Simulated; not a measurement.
Born–Oppenheimer molecular dynamics of CH$_{5}$B (7 atoms, charge 0, multiplicity 1). It starts at the highest image of a converged band. Of that band: Neighbouring images differ by up to 2.3 eV, so the band resolves the path poorly. A vibrational analysis at the climbing image gives one clearly imaginary mode, 950i cm⁻¹: a first-order saddle point.

Method: RKS CAM-B3LYP-D4/def2-SVP.

- ensemble: NVE (velocity Verlet)
- time step: 0.5 fs
- steps asked: 200
- starting velocities drawn for: 100 K
- seed: 8957

Frames 0.5 fs apart, positions in Å, forces in eV/Å.

Velocities at 0 fs (Å/ps):

```
B -0.36 0.43 -1.53
C -0.71 -0.11 1.34
H 8.02 -5.66 7.16
H -4.37 -2.26 8.19
H 5.85 -6.98 -21.53
H -5.89 15.25 0.56
H 8.80 -3.65 6.07
```

```xyz
7
Properties=species:S:1:pos:R:3:forces:R:3 time_fs=0 energy_less_start_eV=0.000 T=100
B 0.227 -0.059 -0.517 0.00 0.00 0.00
C 0.946 -0.039 1.420 0.00 0.00 0.00
H 0.126 -0.583 1.905 0.00 0.00 0.00
H 1.916 -0.430 1.760 0.00 0.00 0.00
H 0.884 1.039 1.608 0.00 0.00 0.00
H 1.258 -0.409 0.197 0.00 0.00 0.00
H -0.757 0.481 -0.077 0.00 0.00 0.00
7
Properties=species:S:1:pos:R:3:forces:R:3 time_fs=0.5 energy_less_start_eV=0.001 T=98
B 0.227 -0.059 -0.518 0.00 0.00 -0.07
C 0.945 -0.040 1.421 0.06 -0.18 -0.04
H 0.130 -0.586 1.908 -0.05 0.03 -0.01
H 1.914 -0.431 1.764 0.02 0.01 -0.03
H 0.887 1.036 1.597 -0.03 0.18 0.07
H 1.255 -0.401 0.198 0.08 -0.06 0.05
H -0.753 0.480 -0.074 -0.08 0.03 0.02
7
Properties=species:S:1:pos:R:3:forces:R:3 time_fs=1 energy_less_start_eV=0.006 T=92
B 0.226 -0.058 -0.519 0.00 0.00 -0.14
C 0.945 -0.040 1.421 0.11 -0.34 -0.08
H 0.134 -0.589 1.912 -0.09 0.05 -0.01
H 1.912 -0.432 1.768 0.05 0.02 -0.05
H 0.889 1.033 1.586 -0.06 0.34 0.14
H 1.252 -0.394 0.198 0.15 -0.13 0.11
H -0.749 0.478 -0.071 -0.16 0.05 0.04
7
Properties=species:S:1:pos:R:3:forces:R:3 time_fs=1.5 energy_less_start_eV=0.011 T=83
B 0.226 -0.058 -0.520 -0.01 0.01 -0.21
C 0.945 -0.040 1.422 0.16 -0.48 -0.11
H 0.138 -0.591 1.915 -0.13 0.08 -0.02
H 1.910 -0.434 1.772 0.07 0.04 -0.07
H 0.892 1.030 1.576 -0.08 0.47 0.20
H 1.249 -0.387 0.199 0.21 -0.18 0.15
H -0.745 0.476 -0.068 -0.22 0.07 0.06
7
Properties=species:S:1:pos:R:3:forces:R:3 time_fs=2 energy_less_start_eV=0.018 T=73
B 0.226 -0.058 -0.520 -0.01 0.01 -0.27
C 0.944 -0.040 1.423 0.21 -0.56 -0.13
H 0.141 -0.594 1.919 -0.17 0.11 -0.03
H 1.908 -0.434 1.775 0.09 0.05 -0.09
H 0.895 1.029 1.566 -0.11 0.55 0.25
H 1.248 -0.380 0.200 0.27 -0.24 0.20
H -0.742 0.475 -0.064 -0.28 0.08 0.07
7
Properties=species:S:1:pos:R:3:forces:R:3 time_fs=2.5 energy_less_start_eV=0.024 T=63
B 0.226 -0.058 -0.521 -0.02 0.02 -0.31
C 0.944 -0.040 1.423 0.25 -0.59 -0.14
H 0.144 -0.596 1.922 -0.20 0.13 -0.04
H 1.906 -0.435 1.779 0.11 0.06 -0.11
H 0.897 1.029 1.557 -0.12 0.58 0.28
H 1.246 -0.374 0.201 0.30 -0.28 0.23
H -0.739 0.473 -0.061 -0.32 0.09 0.08
7
Properties=species:S:1:pos:R:3:forces:R:3 time_fs=3 energy_less_start_eV=0.029 T=56
B 0.226 -0.058 -0.522 -0.04 0.03 -0.35
C 0.944 -0.041 1.424 0.28 -0.57 -0.14
H 0.146 -0.598 1.926 -0.22 0.16 -0.05
H 1.905 -0.436 1.782 0.12 0.07 -0.12
H 0.899 1.031 1.548 -0.13 0.54 0.31
H 1.246 -0.368 0.203 0.33 -0.32 0.26
H -0.737 0.472 -0.057 -0.34 0.09 0.08
7
Properties=species:S:1:pos:R:3:forces:R:3 time_fs=3.5 energy_less_start_eV=0.032 T=51
B 0.226 -0.057 -0.523 -0.06 0.04 -0.37
C 0.944 -0.042 1.425 0.31 -0.48 -0.13
H 0.148 -0.599 1.929 -0.24 0.18 -0.07
H 1.904 -0.437 1.785 0.14 0.08 -0.13
H 0.900 1.034 1.541 -0.14 0.45 0.33
H 1.246 -0.364 0.206 0.33 -0.35 0.29
H -0.736 0.472 -0.053 -0.35 0.08 0.08
7
Properties=species:S:1:pos:R:3:forces:R:3 time_fs=4 energy_less_start_eV=0.033 T=49
B 0.225 -0.057 -0.525 -0.08 0.06 -0.38
C 0.944 -0.042 1.425 0.34 -0.35 -0.12
H 0.150 -0.600 1.932 -0.25 0.20 -0.08
H 1.903 -0.437 1.788 0.15 0.09 -0.13
H 0.902 1.038 1.534 -0.14 0.31 0.34
H 1.247 -0.360 0.209 0.31 -0.37 0.30
H -0.736 0.471 -0.049 -0.33 0.06 0.06
7
Properties=species:S:1:pos:R:3:forces:R:3 time_fs=4.5 energy_less_start_eV=0.034 T=48
B 0.225 -0.057 -0.526 -0.11 0.08 -0.38
C 0.944 -0.043 1.426 0.36 -0.20 -0.10
H 0.151 -0.601 1.935 -0.25 0.22 -0.10
H 1.903 -0.437 1.790 0.15 0.10 -0.12
H 0.903 1.042 1.528 -0.13 0.14 0.35
H 1.249 -0.357 0.213 0.27 -0.38 0.31
H -0.736 0.470 -0.045 -0.30 0.03 0.05
7
Properties=species:S:1:pos:R:3:forces:R:3 time_fs=5 energy_less_start_eV=0.034 T=48
B 0.225 -0.056 -0.527 -0.14 0.11 -0.37
C 0.944 -0.044 1.426 0.39 -0.03 -0.08
H 0.151 -0.601 1.938 -0.24 0.24 -0.12
H 1.903 -0.437 1.792 0.16 0.11 -0.11
H 0.903 1.047 1.522 -0.13 -0.05 0.35
H 1.251 -0.355 0.218 0.22 -0.38 0.31
H -0.738 0.470 -0.041 -0.26 0.00 0.02
7
Properties=species:S:1:pos:R:3:forces:R:3 time_fs=5.5 energy_less_start_eV=0.033 T=49
B 0.225 -0.056 -0.529 -0.17 0.13 -0.35
C 0.944 -0.045 1.427 0.41 0.13 -0.06
H 0.151 -0.601 1.940 -0.23 0.25 -0.14
H 1.903 -0.437 1.794 0.15 0.12 -0.10
H 0.904 1.052 1.518 -0.12 -0.22 0.35
H 1.254 -0.353 0.224 0.15 -0.37 0.30
H -0.740 0.469 -0.036 -0.20 -0.04 -0.01
```

Of the whole run (100 fs, mean temperature of the second half 701 K): The conserved energy stayed within 0.05 meV per atom of its start (net change -0.0061 meV per atom), so the integration is sound. The kinetic energy rose, since the run started high on the potential surface and went downhill. It ends in pieces (BH + CH4), so much of that is their flight and rotation, not heat. A run of 0.1 ps of so small a system gives no equilibrium averages. The orbitals stay closed-shell, which can raise the energy where a bond breaks towards radicals; this wasn't checked here.

The run took 3.5 min on 1 thread of Arm Neoverse V1, with other jobs on the host, peak memory 0.097 GiB.
